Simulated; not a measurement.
Cost and result for the atomization energy of C3H4FN, SMILES `CC(F)=C=N` (9 atoms, 8 bonds).

```json
{"atom": "C1", "x (Å)": "0.6417", "y (Å)": "0.7166", "z (Å)": "-0.8742"}
{"atom": "C2", "x (Å)": "0.4262", "y (Å)": "-0.3411", "z (Å)": "0.1380"}
{"atom": "F3", "x (Å)": "1.4398", "y (Å)": "-1.2298", "z (Å)": "0.2662"}
{"atom": "C4", "x (Å)": "-0.6420", "y (Å)": "-0.4966", "z (Å)": "0.8809"}
{"atom": "N5", "x (Å)": "-1.5879", "y (Å)": "-0.5298", "z (Å)": "1.6575"}
{"atom": "H6", "x (Å)": "-0.2166", "y (Å)": "1.3880", "z (Å)": "-0.9096"}
{"atom": "H7", "x (Å)": "0.7856", "y (Å)": "0.2815", "z (Å)": "-1.8677"}
{"atom": "H8", "x (Å)": "1.5311", "y (Å)": "1.3042", "z (Å)": "-0.6275"}
{"atom": "H9", "x (Å)": "-2.3779", "y (Å)": "-1.0931", "z (Å)": "1.3366"}
```

Total charge 0; spin multiplicity 1. The structure was optimised at the PBE0-D4/def2-TZVP level. It is one conformer, not always the lowest. Program: an electronic-structure code. All runs use 2 threads of an Arm Neoverse V2 on a shared host. Times are those of one run each, without the atoms' runs, and a repeat can differ threefold. Electronic energies, without spin–orbit coupling; frozen cores. CCSD(T)/CBS adds CCSD(T) − MP2 in def2-TZVPP to the MP2 limit, and its time is that of the two runs behind it. T1 = 0.013. HSE06 is the plane-wave form, built on full-range PBE exchange.

CCSD(T)/CBS is a level of theory with its own doubt, some kJ/mol a heavy atom from the limit and from the frozen cores, so smaller differences don't rank the functionals.

```csv
level,functions,wall time
revPBE-D4/def2-TZVPP,211,2.1 s
BLYP-D4/def2-TZVPP,211,2.2 s
PBE-D4/def2-TZVPP (with forces),211,2.7 s
HSE06-D4/def2-TZVPP,211,3 s
r2SCAN-D4/def2-TZVPP (with forces),211,5.5 s
r2SCANh-D4/def2-TZVPP,211,5.5 s
CCSD(T)/def2-SVP,90,5.5 s
B2PLYP/def2-TZVPP,211,6 s
PBE-QIDH/def2-TZVPP,211,6 s
B97M-V/def2-TZVPP,211,10 s
MP2/def2-QZVPP,405,24 s
CCSD(T)/def2-TZVPP,211,2.2 min
CCSD(T)/CBS(def2),–,2.6 min
```

Q: What atomization energy does each give, and how far from CCSD(T)/CBS? (Estimate.)

A: Computed: 
| level | atomization (kcal/mol) | difference from CCSD(T)/CBS | per bond |
| --- | --- | --- | --- |
| revPBE-D4/def2-TZVPP | 898.0 | 16.4 | 2.1 |
| BLYP-D4/def2-TZVPP | 899.1 | 17.5 | 2.2 |
| PBE-D4/def2-TZVPP (with forces) | 926.4 | 44.8 | 5.6 |
| HSE06-D4/def2-TZVPP | 897.2 | 15.6 | 2.0 |
| r2SCAN-D4/def2-TZVPP (with forces) | 889.7 | 8.1 | 1.0 |
| r2SCANh-D4/def2-TZVPP | 880.5 | -1.1 | -0.1 |
| CCSD(T)/def2-SVP | 838.7 | -42.9 | -5.4 |
| B2PLYP/def2-TZVPP | 879.6 | -2.0 | -0.3 |
| PBE-QIDH/def2-TZVPP | 879.6 | -2.0 | -0.2 |
| B97M-V/def2-TZVPP | 888.8 | 7.2 | 0.9 |
| MP2/def2-QZVPP | 894.2 | 12.6 | 1.6 |
| CCSD(T)/def2-TZVPP | 856.9 | -24.7 | -3.1 |
| CCSD(T)/CBS(def2) | 881.6 | 0.0 | 0.0 |

In def2-TZVPP, CCSD(T) changes the Hartree–Fock value by +249.0 kcal/mol (the triples alone add +18.3 kcal/mol) and MP2 changes it by +271.8 kcal/mol; breaking electron pairs costs correlation energy, which Hartree–Fock lacks. The D4 term adds +5.1 kcal/mol with B3LYP and +2.7 kcal/mol with PBE0; it sums over pairs of atoms, weighted by their polarisabilities, and B3LYP, whose exchange is more repulsive, gets the larger term. Leaving LDA and LC-ωPBE aside and taking each functional with its dispersion term where it has one, the values, not all of them listed here, spread over 77.8 kcal/mol, from BHLYP-D4 to PBE-D4. LDA lies +121.2 kcal/mol from PBE without D4, its usual overbinding.

B3LYP here is the variant with VWN-RPA as its local correlation; programs differ in this.
